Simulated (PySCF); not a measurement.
Spectrum to structure. Theory: TDDFT B3LYP/def2-SVPD, vertical, gas phase, core orbitals frozen in the response in PySCF 2.14.0, density-fitted response routines. Geometries: GFN2-xTB, one conformer each.

```json
{"state": "S1", "E (eV)": "6.78", "f": "0.095", "main configurations (H = HOMO, L = LUMO)": "H→L+1 (62%), H→L (33%)"}
{"state": "S2", "E (eV)": "7.09", "f": "0.134", "main configurations (H = HOMO, L = LUMO)": "H→L (33%), H→L+1 (30%), H→L+2 (30%)"}
{"state": "S3", "E (eV)": "7.33", "f": "0.170", "main configurations (H = HOMO, L = LUMO)": "H→L+2 (54%), H→L (21%)"}
{"state": "S4", "E (eV)": "7.37", "f": "0.0039", "main configurations (H = HOMO, L = LUMO)": "H→L+3 (84%), H→L+2 (12%)"}
{"state": "S5", "E (eV)": "7.54", "f": "0.0017", "main configurations (H = HOMO, L = LUMO)": "H→L+4 (85%)"}
{"state": "S6", "E (eV)": "7.56", "f": "0.0013", "main configurations (H = HOMO, L = LUMO)": "H-1→L (66%), H-2→L (11%)"}
{"state": "S7", "E (eV)": "7.77", "f": "0.0011", "main configurations (H = HOMO, L = LUMO)": "H-2→L (67%), H-1→L (13%)"}
{"state": "S8", "E (eV)": "7.85", "f": "0.100", "main configurations (H = HOMO, L = LUMO)": "H→L+5 (84%)"}
```

Orbital energies (eV): HOMO-3 -9.90, HOMO-2 -9.22, HOMO-1 -9.13, HOMO -7.57, LUMO -0.39, LUMO+1 0.28, LUMO+2 0.63.

Question: Which structure fits? All have the formula C5H7N.
A. `C=N[C@H]1CC1=C`
B. `C/C=C/CC#N`
C. `C=N[C@]12C[C@H]1C2`
D. `C(C=C)(C=C)=N`

Answer: B. Its S1, at 6.78 eV, is the highest among the candidates; the nearest of the others has S1 at 4.93 eV. S1 is HOMO→LUMO+1 (62%), HOMO→LUMO (33%). Löwdin shares by element: HOMO carbon 83% or more (atoms not listed hold the other 17%); LUMO carbon 64% or more, nitrogen 7% (atoms not listed hold the other 29%). At the same level the other candidates give, for their lowest levels:
- `C=N[C@]12C[C@H]1C2`: 4.62 eV (f 0.005); 5.41 eV (f 0.327); 6.31 eV (f 0.025); 6.75 eV (f 0.009); 6.79 eV (f 0.001); T1 3.72 eV; HOMO -6.55, LUMO -0.86 eV
- `C=CC(=N)C=C`: 3.79 eV (f 0.001); 4.62 eV (f 0.043); 5.27 eV (f 0.215); 6.27 eV (f 0.000); 6.55 eV (f 0.000); T1 2.80 eV; HOMO -7.08, LUMO -2.22 eV
- `C=N[C@H]1CC1=C`: 4.93 eV (f 0.002); 5.89 eV (f 0.015); 6.02 eV (f 0.081); 6.07 eV (f 0.005); 6.59 eV (f 0.249); T1 4.17 eV; HOMO -7.11, LUMO -0.71 eV

Conformer computed: `[CH3:1]/[CH:2]=[CH:3]/[CH2:4][C:5]#[N:6]`: C2–C3–C4–C5 118°.
Triplets come from the Tamm–Dancoff approximation.

Timing: 4 timed runs behind this (TDDFT B3LYP/def2-SVPD; inputs of 13 atoms) took 16 to 36 s of wall time each, on one thread (processor not recorded).
